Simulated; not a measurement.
Name a neutral molecule of C, N, S and H with size of the dipole moment (PBE/def2-TZVPP) between 1.60 and 1.90 D and HOMO–LUMO gap (PBE/def2-TZVPP) between 4.20 and 4.50 eV (PBE0-D4/def2-TZVP geometry).

`CC(N)(S)S` (1.89 D, 4.34 eV); `C/C(S)=C/N` (1.87 D, 4.21 eV); `NC/N=C/S` (1.85 D, 4.33 eV). Other molecules can fit too; these were computed, each in one conformer that needn't be the lowest.

Wall time of a run on species here: PBE0-D4/def2-TZVP vibrational analysis, 2.1 min. It ran on 4 threads (processor not recorded). Development build of the program.
